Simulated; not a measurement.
We consider rhombohedral A7 As, described by HSE06-D3(BJ) (PAW).

Input file:

Input:
```yaml
crystal:
  lattice:
    - [3.4879850371, -1.847622805, -0.0398145523]
    - [3.4879850371, 1.847622805, -0.0398145523]
    - [2.5441840845, 0.0, 3.0180228944]
  atoms:
    - { symbol: As, position: [0.2295657201, 0.2295657201, 0.2295657201] }
    - { symbol: As, position: [0.7704342799, 0.7704342799, 0.7704342799] }
basis:
  ecutwfc: 460
  ecutrho_ratio: 4
  xc_grid: 2
kpoints:
  mp_grid: { grid: [10, 10, 10] }
hamiltonian:
  xc: hse06
  dispersion: d3bj
  pseudopotentials: { kind: paw }
scf:
  occupations: { method: fermi_dirac, width: 0.05 }
output:
  forces: true
  stress: true
  eigenvalues: true
relax:
  f_tol: 0.01
  escape_saddle: false
  max_steps: 80
  cell: { stress_tol: 0.05, fix: [volume] }
```

From the output:

```
Relaxation: its limit of steps is 80 (relax.max_steps)
Crystal: 2 atoms, lattice volume = 39.273 Å³
Basis set: ecut = 460 eV, 887 PW (Γ), exchange–correlation on 60×60×60 points (8 copies of the dense FFT grid, shifted against one another)
Bands: 19, of which v1, the nominal top of the filled ones, is band 15 counted from 1 (14 counted from 0)
Symmetry: 12 space group operations
Space group: R-3m (ITA 166), of the structure as read, at distance tolerance 3.4e-5 Å
k-points: 116 of 1000
SCF iter   1: F=—  HF=-9713.239162 eV  |F-HF|=—  |Δ(HF+E_count)|=         —  Δρ=1.70e-3  dr2=7.55e-4
SCF iter   2: F=—  HF=-9713.239396 eV  |F-HF|=—  |Δ(HF+E_count)|=   2.34e-4  Δρ=6.97e-4  dr2=1.00e-4
  ...
SCF 1 converged in 9 iterations: F = -9713.239512 eV  dr2 = 9.18e-12
Crystal: 2 atoms, lattice volume = 39.273 Å³
Initial density: handed on by an earlier stage of this run
  ...
Crystal: 2 atoms, lattice volume = 39.273 Å³
Basis set: ecut = 460 eV, 893 PW (Γ), exchange–correlation on 60×60×60 points (8 copies of the dense FFT grid, shifted against one another)
Crystal: 2 atoms, lattice volume = 39.273 Å³
Crystal: 2 atoms, lattice volume = 39.273 Å³
SCF 10 converged in 2 iterations: F = -9715.476843 eV  dr2 = 6.95e-12
Crystal: 2 atoms, lattice volume = 39.273 Å³
Crystal: 2 atoms, lattice volume = 39.273 Å³
SCF 12 converged in 4 iterations: F = -9715.476853 eV  dr2 = 7.99e-12
Crystal: 2 atoms, lattice volume = 39.273 Å³
SCF 13 converged in 2 iterations: F = -9715.476853 eV  dr2 = 9.23e-13
Crystal: 2 atoms, lattice volume = 39.273 Å³
SCF 14 converged in 5 iterations: F = -9715.476857 eV  dr2 = 1.87e-11
Crystal: 2 atoms, lattice volume = 39.273 Å³
SCF iter   1: F=—  HF=-9715.476857 eV  |F-HF|=—  |Δ(HF+E_count)|=         —  Δρ=4.88e-7  dr2=3.35e-11
SCF iter   2: F=-9715.476857 eV  HF=-9715.476857 eV  |F-HF|=9.46e-11  |Δ(HF+E_count)|=  5.46e-11  Δρ=3.27e-7  dr2=5.65e-12
SCF 15 converged in 2 iterations: F = -9715.476857 eV  dr2 = 5.65e-12
Free energy (F): -9715.476857 eV
Internal energy: -9715.476056 eV  (E = F + TS)
E sigma→0 (E₀):  -9715.476456 eV
Fermi energy:    12.471648 eV
--- Forces (eV/Å), atoms counted from 1 ---
  atom   1  As    -0.00011108    -0.00000000    -0.00003428
  atom   2  As     0.00011108     0.00000000     0.00003428
--- Stress (GPa, compression-positive) ---
        1.626093       0.000000      -0.001184
        0.000000       1.629930      -0.000000
       -0.001184       0.000000       1.629565
  P = ⅓ Tr σ = 1.6285 GPa (16.285 kbar)
```

The cell is one volume of an energy–volume scan, off the minimum.

SCF 1 is a warm-up under PBE, so the drop from its energy to the later HSE06 ones comes from the change of functional, not from relaxation.

The PAW data were made under PBE.

Note: the run warned that the count of filled bands differs between k points.
